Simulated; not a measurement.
A structure relaxed at PBE0-D4/def2-TZVP, charge 0, multiplicity 1:

```json
{"atom": "C1", "x (Å)": "0.0632", "y (Å)": "0.9968", "z (Å)": "-0.8333"}
{"atom": "C2", "x (Å)": "0.4645", "y (Å)": "0.0278", "z (Å)": "0.2472"}
{"atom": "C3", "x (Å)": "-0.5285", "y (Å)": "-1.0731", "z (Å)": "0.5110"}
{"atom": "F4", "x (Å)": "1.6618", "y (Å)": "-0.5422", "z (Å)": "-0.1032"}
{"atom": "Cl5", "x (Å)": "0.7542", "y (Å)": "0.9372", "z (Å)": "1.7751"}
{"atom": "H6", "x (Å)": "-0.8681", "y (Å)": "1.4967", "z (Å)": "-0.5687"}
{"atom": "H7", "x (Å)": "-0.0772", "y (Å)": "0.4490", "z (Å)": "-1.7679"}
{"atom": "H8", "x (Å)": "0.8426", "y (Å)": "1.7454", "z (Å)": "-0.9715"}
{"atom": "H9", "x (Å)": "-1.4834", "y (Å)": "-0.6554", "z (Å)": "0.8289"}
{"atom": "H10", "x (Å)": "-0.1528", "y (Å)": "-1.7361", "z (Å)": "1.2896"}
{"atom": "H11", "x (Å)": "-0.6762", "y (Å)": "-1.6462", "z (Å)": "-0.4072"}
```

Task: Give its formula and SMILES.

Result: C3H6ClF, `CC(C)(F)Cl`.

Task: Point group (tolerance 0.08 Å, 0.16 Å for H)?

Result: Cs.

Task: Summarise the bond lengths by kind.

Result: 2 × C–C 1.506 Å; 6 × C–H 1.089 to 1.092 Å; 1 × C–F 1.372 Å; 1 × C–Cl 1.802 Å.

Program: an electronic-structure code.

Wall-clock times of runs on this molecule (11 atoms): PBE0-D4/def2-TZVP relaxation, 21 s; PBE0-D4/def2-TZVP vibrational analysis, 2.4 min. They ran on 4 threads of Arm Neoverse V1. The hosts were shared with other jobs. The program was a development build.
